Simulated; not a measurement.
Input:

Input:
```yaml
crystal:
  periodic: [false, false, false]
  atoms:
    - {symbol: C, position_ang: [-0.06202131, -0.12897927, 0.24357143]}
    - {symbol: C, position_ang: [-0.00836144, -0.78607026, -0.96303711]}
    - {symbol: C, position_ang: [-0.01037813, 0.73506140, -0.97201260]}
    - {symbol: C, position_ang: [-0.03390126, -0.02224928, 1.59714360]}
    - {symbol: H, position_ang: [0.77768823, -1.43566092, -1.33626297]}
    - {symbol: H, position_ang: [0.90443913, 1.34040822, -1.07804562]}
    - {symbol: H, position_ang: [-0.89271719, 1.26925688, -1.34476163]}
    - {symbol: H, position_ang: [0.07922200, -0.89460119, 2.23650899]}
    - {symbol: H, position_ang: [-0.18065935, 0.93402158, 2.08856936]}
basis:
  gaussian:
    orbitals: def2-TZVPD
hamiltonian:
  xc: {name: r2SCAN0}
total_charge: -1
output: {forces: true}
```

Question: What final total energy does it print?

Answer: -155.26630 Eh (r2SCAN0/def2-TZVPD). The basis has 193 functions.
